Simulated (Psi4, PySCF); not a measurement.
Worked example: the enthalpy of formation of C2N2 (bisisocyanide)

The species is C2N2 (4 atoms), meant as a singlet with charge 0. As SMILES, `[C-]#[N+][N+]#[C-]`. The shape is that of a PBE0-D4/def2-TZVP optimisation.

Total energies at PBE0/cc-pVTZ (PySCF 2.14.0); the atoms run unrestricted:

| species | state | energy (Eh) |
| --- | --- | --- |
| C2N2 | singlet | -185.387013 |
| C | triplet | -37.804437 |
| N | quartet | -54.541602 |

Harmonic wavenumbers at r2SCAN-3c/def2-mTZVPP, in cm⁻¹: 203, 203, 368, 368, 967, 2037, 2244.

Measured heats of formation of the gaseous atoms at 298.15 K, in kJ/mol: C 716.9, N 472.4. Take 1 Eh = 2625.50 kJ/mol, 1 cm⁻¹ = 0.0119627 kJ/mol, RT = 2.479 kJ/mol.

What heat of formation follows?


1. Electronic atomisation energy: 2 × (-37.804437) + 2 × (-54.541602) − (-185.387013) = 0.694935 Eh = 1824.6 kJ/mol.
2. Zero-point energy: half the sum of the wavenumbers, 3195 cm⁻¹ = 38.2 kJ/mol.
3. Thermal vibrational enthalpy, Σ hcν̃/(exp(hcν̃/kT) − 1): 4.8 kJ/mol. Translation, rotation and pV of a linear molecule: 3.5 RT = 8.7 kJ/mol.
4. The 4 free atoms carry 5/2 RT each: 24.8 kJ/mol.
5. Atomisation enthalpy at 298 K: 1824.6 − 38.2 − 4.8 − 8.7 + 24.8 = 1797.7 kJ/mol.
6. Sum of the atoms' heats of formation: 2378.6 kJ/mol. Heat of formation: 2378.6 − 1797.7 = +580.9 kJ/mol.

The tabulated value is +613.0 kJ/mol (Active Thermochemical Tables), so this level is off by -32.1 kJ/mol, or 1.8 % of the atomisation enthalpy that the table implies (1765.6 kJ/mol). Anharmonicity and any spin-orbit splitting of the molecule are left out.
